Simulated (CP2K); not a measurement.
# C4H6 (1,2-butadiene): a chain of runs

Aim: energy and forces (SVWN5/DZVP-MOLOPT-SR-GTH), then energy and forces, then energy and gradient, then energy and gradient, then energy and forces of C4H6 (1,2-butadiene). The setting varied is the solver. 

The results are computed with CP2K 2026.2.

## Step 1: Starting point

C4H6: 10 atoms, total charge 0, spin state singlet. As SMILES, `C=C=CC`. Geometry: relaxed at GFN2-xTB.

Bond lengths: C1–C2 1.295 Å, C2–C3 1.297 Å, C3–C4 1.500 Å, C1–H5 1.079 Å, C1–H6 1.079 Å, C3–H7 1.084 Å, C4–H8 1.090 Å, C4–H9 1.087 Å, C4–H10 1.090 Å. Some angles: C1–C2–C3 179.6°, C2–C3–C4 124.6°, C2–C1–H5 121.8°, C2–C1–H6 121.9°, C2–C3–H7 119.6°, C4–C3–H7 115.8°, C3–C4–H8 110.0°, C3–C4–H9 110.8°, C3–C4–H10 110.0°, H5–C1–H6 116.3°.

## Step 2: Energy and gradient at SVWN5/DZVP-MOLOPT-SR-GTH (core potential) (run 1)

Input file molecule.xyz:

```xyz
10

C     -1.025380     1.633970    -0.801570
C     -0.212780     0.656800    -0.555290
C      0.594810    -0.326880    -0.307980
C      0.512390    -1.214870     0.897710
H     -1.931220     1.490600    -1.369940
H     -0.830430     2.637420    -0.456360
H      1.396650    -0.547750    -1.002720
H      0.378820    -2.251640     0.589380
H     -0.319510    -0.925690     1.534870
H      1.436670    -1.151950     1.471900
```

Input file calc.inp:

```
&GLOBAL
    PROJECT_NAME calc
    RUN_TYPE ENERGY_FORCE
    PRINT_LEVEL MEDIUM
&END GLOBAL

&FORCE_EVAL
    METHOD QUICKSTEP
    &DFT
        BASIS_SET_FILE_NAME BASIS_MOLOPT
        POTENTIAL_FILE_NAME GTH_POTENTIALS
        CHARGE 0
        MULTIPLICITY 1
        &QS
            METHOD GPW
            EPS_DEFAULT 1.0E-10
        &END QS
        &MGRID
            CUTOFF 400
            REL_CUTOFF 50
            NGRIDS 4
        &END MGRID
        &POISSON
            PERIODIC NONE
            POISSON_SOLVER MULTIPOLE
        &END POISSON
        &SCF
            SCF_GUESS ATOMIC
            EPS_SCF 1.0E-06
            MAX_SCF 50
            &OT ON
                MINIMIZER DIIS
                PRECONDITIONER FULL_ALL
            &END OT
            &OUTER_SCF
                EPS_SCF 1.0E-06
                MAX_SCF 6
            &END OUTER_SCF
        &END SCF
        &XC
            &XC_FUNCTIONAL
                &LDA_X
                &END LDA_X
                &LDA_C_VWN
                &END LDA_C_VWN
            &END XC_FUNCTIONAL
        &END XC
        &PRINT
            &MOMENTS
                PERIODIC F
                REFERENCE COM
                MAX_MOMENT 1
            &END MOMENTS
            &MO_CUBES
                NLUMO 1
                NHOMO -1
                WRITE_CUBE F
            &END MO_CUBES
            &HIRSHFELD OFF
            &END HIRSHFELD
        &END PRINT
    &END DFT
    &SUBSYS
        &CELL
            ABC [angstrom] 10.4 11.9 9.9
            PERIODIC NONE
        &END CELL
        &TOPOLOGY
            COORD_FILE_NAME molecule.xyz
            COORD_FILE_FORMAT XYZ
            &CENTER_COORDINATES
            &END CENTER_COORDINATES
        &END TOPOLOGY
        &KIND C
            BASIS_SET DZVP-MOLOPT-SR-GTH-q4
            POTENTIAL GTH-PADE-q4
        &END KIND
        &KIND H
            BASIS_SET DZVP-MOLOPT-SR-GTH-q1
            POTENTIAL GTH-PADE-q1
        &END KIND
    &END SUBSYS
    &PRINT
        &FORCES ON
        &END FORCES
    &END PRINT
&END FORCE_EVAL
```

Run with:

```sh
$ OMP_NUM_THREADS=1 cp2k.psmp -i calc.inp > calc.out 2>&1
```

The log of the run:

```text
CP2K| version string:                                       CP2K version 2026.2
[...]
 GLOBAL| Method name                                                        CP2K
[...]
 GLOBAL| Run type                                                   ENERGY_FORCE
[...]
 DFT| Spin restricted Kohn-Sham (RKS) calculation                            RKS
 DFT| Multiplicity                                                             1
[...]
 DFT| Charge                                                                   0
[...]
 FUNCTIONAL| LDA_X:
[...]
 FUNCTIONAL| LDA_C_VWN:
[...]
 QS| Method:                                                                 GPW
[...]
 QS| Density cutoff [a.u.]:                                                200.0
[...]
 QS| Relative density cutoff [a.u.]:                                        25.0
[...]
                             - Atoms:                                         10
[...]
                             - Spherical basis functions:                     82
[...]
 Number of electrons:                                                         22
[...]
     1 OT DIIS     0.15E+00    0.8     0.19766688       -23.7450611551 -2.37E+01
[...]
    26 OT DIIS     0.15E+00    0.9     0.00000061       -26.2227839811 -5.81E-11
  *** SCF run converged in    26 steps ***
[...]
  Overlap energy of the core charge distribution:               0.00001318898360
  Self energy of the core charge distribution:                -60.21883774264073
  Core Hamiltonian energy:                                     19.44176235024372
  Hartree energy:                                              23.47168211601243
  Exchange-correlation energy:                                 -8.91740389374525
  Total energy:                                               -26.22278398114623
[...]
 ENERGY| Total FORCE_EVAL ( QS ) energy [hartree]            -26.222783981163932
[...]
```

Wall time 28 s (1 thread of Intel Xeon Platinum 8375C at 2.90GHz (Ice Lake), shared host); peak memory 0.85 GiB.

## Step 3: Energy and forces at SVWN5/DZVP-MOLOPT-SR-GTH (core potential) (run 2)

molecule.xyz is that of step 2.

Input file molecule.inp:

```
&GLOBAL
 PROJECT_NAME molecule
 RUN_TYPE ENERGY_FORCE
 PRINT_LEVEL MEDIUM
&END GLOBAL

&FORCE_EVAL
 METHOD Quickstep
 &DFT
  BASIS_SET_FILE_NAME BASIS_MOLOPT
  POTENTIAL_FILE_NAME GTH_POTENTIALS
  ! Quickstep
  &QS
   METHOD GPW
   EPS_DEFAULT 1.0E-10
  &END QS
  ! plane-wave cutoff in Ry
  &MGRID
   CUTOFF 400
   REL_CUTOFF 50
   NGRIDS 4
  &END MGRID
  ! cluster boundary conditions
  &POISSON
   PERIODIC NONE
   POISSON_SOLVER MULTIPOLE
  &END POISSON
  &SCF
   SCF_GUESS ATOMIC
   EPS_SCF 1.0E-06
   MAX_SCF 50
   &OT
    MINIMIZER CG
    PRECONDITIONER FULL_SINGLE_INVERSE
   &END OT
   &OUTER_SCF
    EPS_SCF 1.0E-06
    MAX_SCF 6
   &END OUTER_SCF
  &END SCF
  ! functional
  &XC
   &XC_FUNCTIONAL
    &LDA_X
    &END LDA_X
    &LDA_C_VWN
    &END LDA_C_VWN
   &END XC_FUNCTIONAL
  &END XC
  ! extra output
  &PRINT
   &MOMENTS
    PERIODIC F
    REFERENCE COM
    MAX_MOMENT 1
   &END MOMENTS
   &MO_CUBES
    NLUMO 1
    NHOMO -1
    WRITE_CUBE F
   &END MO_CUBES
   &HIRSHFELD OFF
   &END HIRSHFELD
  &END PRINT
 &END DFT
 ! structure
 &SUBSYS
  ! vacuum box
  &CELL
   ABC 10.4 11.9 9.9
   PERIODIC NONE
  &END CELL
  &TOPOLOGY
   COORD_FILE_NAME molecule.xyz
   COORD_FILE_FORMAT XYZ
   &CENTER_COORDINATES
   &END CENTER_COORDINATES
  &END TOPOLOGY
  &KIND C
   BASIS_SET DZVP-MOLOPT-SR-GTH-q4
   POTENTIAL GTH-PADE-q4
  &END KIND
  &KIND H
   BASIS_SET DZVP-MOLOPT-SR-GTH-q1
   POTENTIAL GTH-PADE-q1
  &END KIND
 &END SUBSYS
 &PRINT
  &FORCES ON
  &END FORCES
 &END PRINT
&END FORCE_EVAL
```

Run with:

```sh
$ OMP_NUM_THREADS=1 cp2k.psmp molecule.inp > molecule.out
```

The log of the run:

```text
CP2K| version string:                                       CP2K version 2026.2
[...]
 GLOBAL| Method name                                                        CP2K
[...]
 GLOBAL| Run type                                                   ENERGY_FORCE
[...]
 DFT| Spin restricted Kohn-Sham (RKS) calculation                            RKS
 DFT| Multiplicity                                                             1
[...]
 DFT| Charge                                                                   0
[...]
 FUNCTIONAL| LDA_X:
[...]
 FUNCTIONAL| LDA_C_VWN:
[...]
 QS| Method:                                                                 GPW
[...]
 QS| Density cutoff [a.u.]:                                                200.0
[...]
 QS| Relative density cutoff [a.u.]:                                        25.0
[...]
                             - Atoms:                                         10
[...]
                             - Spherical basis functions:                     82
[...]
 Number of electrons:                                                         22
[...]
     1 OT CG       0.80E-01    0.8     0.17409420       -23.7450611551 -2.37E+01
[...]
    27 OT CG       0.12E+00    0.9     0.00000069       -26.2227839811 -7.65E-11
  *** SCF run converged in    27 steps ***
[...]
  Overlap energy of the core charge distribution:               0.00001318898360
  Self energy of the core charge distribution:                -60.21883774264073
  Core Hamiltonian energy:                                     19.44176227628148
  Hartree energy:                                              23.47168229360125
  Exchange-correlation energy:                                 -8.91740399735775
  Total energy:                                               -26.22278398113215
[...]
 ENERGY| Total FORCE_EVAL ( QS ) energy [hartree]            -26.222783981158948
[...]
```

It took 44 s on 1 thread of Intel Xeon Platinum 8375C at 2.90GHz (Ice Lake), shared host; peak memory 0.85 GiB.

Run 3 isn't shown in full; the table further down has it.

## Step 4: Energy and forces at SVWN5/DZVP-MOLOPT-SR-GTH (core potential) (run 4)

molecule.xyz is that of step 3.

Input file molecule.inp:

```
&GLOBAL
   PROJECT molecule
   RUN_TYPE ENERGY_FORCE
   PRINT_LEVEL MEDIUM
&END GLOBAL

&FORCE_EVAL
   METHOD QS
   &DFT
      BASIS_SET_FILE_NAME BASIS_MOLOPT
      POTENTIAL_FILE_NAME GTH_POTENTIALS
      CHARGE 0
      MULTIPLICITY 1
      ! Quickstep
      &QS
         METHOD GPW
         EPS_DEFAULT 1.0E-10
      &END QS
      ! real-space grids
      &MGRID
         CUTOFF 400
         REL_CUTOFF 50
         NGRIDS 4
      &END MGRID
      &POISSON
         PERIODIC NONE
         POISSON_SOLVER MULTIPOLE
      &END POISSON
      ! self-consistent field
      &SCF
         SCF_GUESS ATOMIC
         EPS_SCF 1.0E-06
         MAX_SCF 150
         ADDED_MOS 5
         &DIAGONALIZATION
            ALGORITHM STANDARD
         &END DIAGONALIZATION
         &MIXING
            METHOD BROYDEN_MIXING
            ALPHA 0.3
            NBUFFER 8
         &END MIXING
      &END SCF
      ! functional
      &XC
         &XC_FUNCTIONAL
            &LDA_X
            &END LDA_X
            &LDA_C_VWN
            &END LDA_C_VWN
         &END XC_FUNCTIONAL
      &END XC
      ! extra output
      &PRINT
         &MOMENTS
            PERIODIC F
            REFERENCE COM
            MAX_MOMENT 1
         &END MOMENTS
         &MO ON
            ENERGIES T
            OCCUPATION_NUMBERS T
            NDIGITS 6
            &EACH
               QS_SCF 0
            &END EACH
            ADD_LAST NUMERIC
         &END MO
         &HIRSHFELD OFF
         &END HIRSHFELD
      &END PRINT
   &END DFT
   &SUBSYS
      &CELL
         ABC [angstrom] 10.4 11.9 9.9
         PERIODIC NONE
      &END CELL
      &TOPOLOGY
         COORD_FILE_NAME molecule.xyz
         COORD_FILE_FORMAT XYZ
         &CENTER_COORDINATES
         &END CENTER_COORDINATES
      &END TOPOLOGY
      &KIND C
         BASIS_SET DZVP-MOLOPT-SR-GTH-q4
         POTENTIAL GTH-PADE-q4
      &END KIND
      &KIND H
         BASIS_SET DZVP-MOLOPT-SR-GTH-q1
         POTENTIAL GTH-PADE-q1
      &END KIND
   &END SUBSYS
   &PRINT
      &FORCES ON
      &END FORCES
   &END PRINT
&END FORCE_EVAL
```

Run with:

```sh
$ OMP_NUM_THREADS=1 cp2k.psmp molecule.inp > molecule.out
```

The log of the run:

```text
CP2K| version string:                                       CP2K version 2026.2
[...]
 GLOBAL| Method name                                                        CP2K
[...]
 GLOBAL| Run type                                                   ENERGY_FORCE
[...]
 DFT| Spin restricted Kohn-Sham (RKS) calculation                            RKS
 DFT| Multiplicity                                                             1
[...]
 DFT| Charge                                                                   0
[...]
 FUNCTIONAL| LDA_X:
[...]
 FUNCTIONAL| LDA_C_VWN:
[...]
 QS| Method:                                                                 GPW
[...]
 QS| Density cutoff [a.u.]:                                                200.0
[...]
 QS| Relative density cutoff [a.u.]:                                        25.0
[...]
                             - Atoms:                                         10
[...]
                             - Spherical basis functions:                     82
[...]
 Number of electrons:                                                         22
[...]
     1 NoMix/Diag. 0.30E+00    0.7     0.93324952       -25.0452646765 -2.50E+01
[...]
    19 Broy./Diag. 0.30E+00    1.3     0.00000076       -26.2227872335 -1.12E-05
  *** SCF run converged in    19 steps ***
[...]
  Overlap energy of the core charge distribution:               0.00001318898360
  Self energy of the core charge distribution:                -60.21883774264073
  Core Hamiltonian energy:                                     19.44175986684566
  Hartree energy:                                              23.47168355120602
  Exchange-correlation energy:                                 -8.91740609786717
  Total energy:                                               -26.22278723347262
[...]
 ENERGY| Total FORCE_EVAL ( QS ) energy [hartree]            -26.222783981176121
[...]
```

Run time: 26 s. Hardware: 1 thread of Intel Xeon Platinum 8375C at 2.90GHz (Ice Lake), shared host; peak memory 1.5 GiB.

## Step 5: Energy and forces at SVWN5/DZVP-MOLOPT-SR-GTH (core potential) (run 5)

molecule.xyz is that of step 4.

Input file run.inp:

```
&GLOBAL
  PROJECT_NAME run
  RUN_TYPE ENERGY_FORCE
  PRINT_LEVEL MEDIUM
&END GLOBAL

&FORCE_EVAL
  METHOD QS
  &DFT
    BASIS_SET_FILE_NAME BASIS_MOLOPT
    POTENTIAL_FILE_NAME GTH_POTENTIALS
    &QS
      METHOD GPW
      EPS_DEFAULT 1.0E-10
    &END QS
    &MGRID
      CUTOFF 400
      REL_CUTOFF 50
      NGRIDS 4
    &END MGRID
    &POISSON
      PERIODIC NONE
      POISSON_SOLVER MULTIPOLE
    &END POISSON
    &SCF
      SCF_GUESS ATOMIC
      EPS_SCF 1.0E-06
      MAX_SCF 150
      ADDED_MOS 5
      &DIAGONALIZATION
        ALGORITHM STANDARD
      &END DIAGONALIZATION
      &MIXING
        METHOD PULAY_MIXING
        ALPHA 0.3
        NBUFFER 8
      &END MIXING
    &END SCF
    &XC
      &XC_FUNCTIONAL
        &LDA_X
        &END LDA_X
        &LDA_C_VWN
        &END LDA_C_VWN
      &END XC_FUNCTIONAL
    &END XC
    &PRINT
      &MOMENTS
        PERIODIC F
        REFERENCE COM
        MAX_MOMENT 1
      &END MOMENTS
      &MO ON
        ENERGIES T
        OCCUPATION_NUMBERS T
        NDIGITS 6
        &EACH
          QS_SCF 0
        &END EACH
        ADD_LAST NUMERIC
      &END MO
      &HIRSHFELD OFF
      &END HIRSHFELD
    &END PRINT
  &END DFT
  &SUBSYS
    &CELL
      ABC 10.4 11.9 9.9
      PERIODIC NONE
    &END CELL
    &TOPOLOGY
      COORD_FILE_NAME molecule.xyz
      COORD_FILE_FORMAT XYZ
      &CENTER_COORDINATES
      &END CENTER_COORDINATES
    &END TOPOLOGY
    &KIND C
      BASIS_SET DZVP-MOLOPT-SR-GTH-q4
      POTENTIAL GTH-PADE-q4
    &END KIND
    &KIND H
      BASIS_SET DZVP-MOLOPT-SR-GTH-q1
      POTENTIAL GTH-PADE-q1
    &END KIND
  &END SUBSYS
  &PRINT
    &FORCES ON
    &END FORCES
  &END PRINT
&END FORCE_EVAL
```

Run with:

```sh
$ OMP_NUM_THREADS=1 cp2k.psmp -i run.inp > run.out 2>&1
```

The log of the run:

```text
CP2K| version string:                                       CP2K version 2026.2
[...]
 GLOBAL| Method name                                                        CP2K
[...]
 GLOBAL| Run type                                                   ENERGY_FORCE
[...]
 DFT| Spin restricted Kohn-Sham (RKS) calculation                            RKS
 DFT| Multiplicity                                                             1
[...]
 DFT| Charge                                                                   0
[...]
 FUNCTIONAL| LDA_X:
[...]
 FUNCTIONAL| LDA_C_VWN:
[...]
 QS| Method:                                                                 GPW
[...]
 QS| Density cutoff [a.u.]:                                                200.0
[...]
 QS| Relative density cutoff [a.u.]:                                        25.0
[...]
                             - Atoms:                                         10
[...]
                             - Spherical basis functions:                     82
[...]
 Number of electrons:                                                         22
[...]
     1 NoMix/Diag. 0.30E+00    0.7     0.93324952       -25.0452646765 -2.50E+01
[...]
    17 Pulay/Diag. 0.30E+00    1.1     0.00000088       -26.2227843931  1.88E-07
  *** SCF run converged in    17 steps ***
[...]
  Overlap energy of the core charge distribution:               0.00001318898360
  Self energy of the core charge distribution:                -60.21883774264073
  Core Hamiltonian energy:                                     19.44176126669304
  Hartree energy:                                              23.47168315473931
  Exchange-correlation energy:                                 -8.91740426091235
  Total energy:                                               -26.22278439313713
[...]
 ENERGY| Total FORCE_EVAL ( QS ) energy [hartree]            -26.222783981177763
[...]
```

It took 22 s on 1 thread of Intel Xeon Platinum 8375C at 2.90GHz (Ice Lake), shared host; peak memory 1.4 GiB.

## Step 6: The series

```tsv
run	solver	mixing	ot minimizer	energy (Eh)	dipole moment (D)	HOMO energy (eV)	LUMO energy (eV)	wall time
1	OT	–	DIIS	-26.222784	0.50	-6.01	-0.44	28 s
2	OT	–	CG	-26.222784	0.50	-6.01	-0.44	44 s
3	DIAG	DIRECT_P_MIXING	–	-26.222784	0.50	-6.01	-0.44	16 s
4	DIAG	BROYDEN_MIXING	–	-26.222784	0.50	-6.01	-0.44	26 s
5	DIAG	PULAY_MIXING	–	-26.222784	0.50	-6.01	-0.44	22 s
```

## Step 7: Summary of results

| quantity | value |
| --- | --- |
| run 5, SVWN5/DZVP-MOLOPT-SR-GTH: total energy | -26.22278 Eh |
| run 5, SVWN5/DZVP-MOLOPT-SR-GTH: dipole moment | 0.50 D |
| run 5, SVWN5/DZVP-MOLOPT-SR-GTH: HOMO energy | -6.01 eV |
| run 5, SVWN5/DZVP-MOLOPT-SR-GTH: LUMO energy | -0.44 eV |
| run 5, SVWN5/DZVP-MOLOPT-SR-GTH: HOMO–LUMO gap | 5.57 eV |
| run 5, SVWN5/DZVP-MOLOPT-SR-GTH: largest force on an atom | 0.691 eV/Å |

In words: Of the runs within 0.1 mEh of the first, run 3 is fastest: 16 s against 28 s. All runs together took 2.3 min, the longest 44 s.
